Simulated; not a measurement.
## How the smallest direct gap on the k points sampled of 1T (CdI2-type) HfS2 moves with the method

No measured value is used here.

| level (code) | value (eV) | cell (Å³/atom) |
|---|---|---|
| LDA+SOC | 1.67 | 22.26 |
| RPBE | 2.16 | 30.20 |
| PBE-D4 | 1.85 | 22.13 |
| HSE06-D3(BJ) | 2.69 | 21.23 |
| Hartree–Fock | 9.17 | 22.26 |

At these levels the smallest gap is indirect and lower: LDA+SOC 0.86, RPBE 1.43, PBE-D4 0.96, HSE06-D3(BJ) 1.58, Hartree–Fock 7.94 eV. Computed values are for a static lattice. Spin–orbit coupling is included only where a level's name says +SOC; with heavier elements it mostly lowers gaps and can invert bands.  RPBE: for a layered or molecular solid the relaxed cell lies over 5 % above the published volume, where the minimum can be shallow. RPBE: the cell comes from a level without a dispersion term, which matters for the spacing of layers, chains or molecules. Values are at the level's own equilibrium cell; LDA+SOC at a fixed cell, not relaxed at this level and not confirmed as the measured one; Hartree–Fock at a fixed cell, not relaxed at this level and not confirmed as the measured one. Cutoffs and k meshes differ between the levels. The program's density-functional and Hartree–Fock values are scalar-relativistic unless marked +SOC, with PAW data made under PBE.

The program is a code for electronic structure.
